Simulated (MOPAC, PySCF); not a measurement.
Pair of molecules: NH3 (SMILES N) (first 4 atoms) with NH3 (SMILES N); geometry from B3LYP-D3(BJ)/def2-TZVP, rigid monomers moved along the line of their centres of mass till H2···N5 is 2.01 Å.
(charge 0, multiplicity 1):
| atom | x (Å) | y (Å) | z (Å) |
|---|---|---|---|
| N | -0.2029 | -0.0362 | 0.2507 |
| H | 0.0198 | 0.1317 | 1.2308 |
| H | 0.6132 | -0.4550 | -0.1813 |
| H | -0.3397 | 0.8660 | -0.1911 |
| N | -0.0836 | 0.0710 | 3.2421 |
| H | -0.9062 | -0.5192 | 3.1852 |
| H | 0.6160 | -0.4306 | 3.7771 |
| H | -0.3367 | 0.8981 | 3.7704 |

Interaction energies are E(AB) − E(A) − E(B) at the monomers' geometry in the complex; basis-set methods are counterpoise corrected. Rows marked so take none.

Rows in 3-21G, 6-31G* carry no dispersion term and start afresh at each structure (6-31G* with six Cartesian d functions). The state reached by PM3, PM7 isn't checked; PM7 holds dispersion and hydrogen-bond terms.

Run with MOPAC for PM3, PM7 (differences of heats of formation); PySCF for 3-21G rows, 6-31G* rows. Each number belongs to the level named beside it.

One of these levels gives -81.2 meV for the interaction energy. Which?
A) HF/3-21G (no counterpoise)
B) PM7
C) PM3
D) HF/6-31G* (no counterpoise)

D, HF/6-31G* (no counterpoise). The others give 27.2 (PM3), -209.7 (PM7), -234.6 (HF/3-21G (no counterpoise))
